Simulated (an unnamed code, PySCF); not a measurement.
Gas-phase reaction in SMILES: CCCl -> [CH2]C + Cl atom (the C-Cl bond at the site shown breaks; other sites are not compared here)
Each molecule is optimised on its own at B3LYP-D3(BJ)/def2-TZVP (unnamed code).
Geometry of the first species:
```xyz
8

C      0.0132     0.8176    -0.0128
C      1.5157     0.6457    -0.0186
Cl    -0.8344    -0.7820     0.0168
H     -0.3333     1.3555     0.8664
H     -0.3433     1.3280    -0.9043
H      1.9943     1.6284    -0.0365
H      1.8521     0.1152     0.8721
H      1.8422     0.0878    -0.8961
```

Property: bond dissociation energy (enthalpy at 298 K, with B3LYP-D3(BJ) rigid-rotor harmonic-oscillator terms from PySCF), in kcal/mol. Correlated levels leave the core frozen unless marked. UHF or UKS for open shells. No spin-orbit coupling. Non-relativistic. CBS(X,Y): correlation extrapolated as X^-3; Hartree-Fock from the larger set. [CCSD(T)-MP2]/basis is that difference in the basis named.

From measured enthalpies of formation at 298 K: 84.5 kcal/mol (CCCl -26.6, ATcT 1.112; [CH2]C 28.9, G2/97 table; Cl atom 29.0, ATcT 1.112). It holds spin-orbit effects, which the calculations lack, and core correlation, which the frozen-core levels lack. This is an older compilation, not checked against later work.

```
level                                                                             program  bond dissociation energy (kcal/mol)  error against measurement
-------------------------------------------------------------------------  --------------  -----------------------------------  -------------------------
TPSS/def2-TZVPD                                                                     PySCF                                 81.2                       -3.3
CAM-B3LYP-D3(BJ)/def2-TZVPD                                               unnamed + dftd3                                 81.0                       -3.5
LC-wPBE-D4/def2-TZVPD                                                     unnamed + dftd4                                 81.9                       -2.6
SCS-MP2/cc-pV(D+d)Z                                                               unnamed                                 79.6                       -4.9
CCSD/aug-cc-pV(T+d)Z                                                              unnamed                                 79.9                       -4.6
CCSD(T)/cc-pwCVTZ                                                                 unnamed                                 81.9                       -2.6
RI-MP2/CBS(aug-cc-pV(T+d)Z,aug-cc-pV(Q+d)Z)+[CCSD(T)-MP2]/aug-cc-pV(T+d)Z         unnamed                                 85.9                        1.4
```
